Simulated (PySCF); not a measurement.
Work out the structure from these simulated measurements.

Formula: C2H2ClF.

| Quantity | Value |
| --- | --- |
| Rotational structure | rotational constants A, B, C: 55.190, 2.484, 2.377 GHz [GFN2-xTB] |
| NMR, other nuclei | isotropic shieldings of nuclei other than C and H, by class: 298 (1 F), 842 (1 Cl) ppm [GIAO PBE0/pcSseg-1] |
| 1H NMR | chemical shifts (computed TMS as zero) by class: 7.23 (1 H), 6.37 (1 H) ppm [GIAO PBE0/pcSseg-1] |
| 13C NMR | chemical shifts (computed TMS as zero) by class: 163.0 (1 C), 119.1 (1 C) ppm [GIAO PBE0/pcSseg-1] |
| Dipole | 0.22 D [PBE0/pcSseg-1] |

Gas-phase values; electronic properties from PySCF, density fitting. Levels stand in brackets. Isolated species at its GFN2-xTB geometry, gas phase. Each NMR value is the plain mean over a class of atoms that symmetry, rotation or inversion makes alike.

Q: Give a SMILES that accounts for the data.

A: Numbering: `[F:1]/[CH:2]=[CH:3]/[Cl:4]`. Its formula, C2H2ClF, gives 1 degree of unsaturation: 0 rings and 1 π bond in the structure found. 2 carbons fall into 2 classes; from least to most shielded: vinylic C–F carbon [C2] (163.0 ppm), vinylic C–Cl carbon [C3] (119.1 ppm). Hydrogen classes from least to most shielded: 1 H on a vinylic C–F carbon, C2 (7.23 ppm), 1 H on a vinylic C–Cl carbon, C3 (6.37 ppm). The other shieldings belong to: 298 ppm, vinyl fluorine [F1]; 842 ppm, vinyl chlorine [Cl4]. The optimised geometry has point group Cs and is an asymmetric top. Structure: trans-1-chloro-2-fluoroethylene (`F/C=C/Cl`). Computed isomers that give other values at the same levels: `C=C(F)Cl` (rotational constant A: 10.728 GHz; this holds for the one conformer computed); `F/C=C\Cl` (rotational constant A: 16.761 GHz; this holds for the one conformer computed). The assignments are read from this structure; whether some other isomer fits the data as well wasn't checked.

Timing: 3 timed runs behind this (inputs of 6 atoms) took 6 to 8 s of wall time each, on one thread (processor not recorded). Among them: PBE0/pcSseg-1 NMR shielding, 8 s.
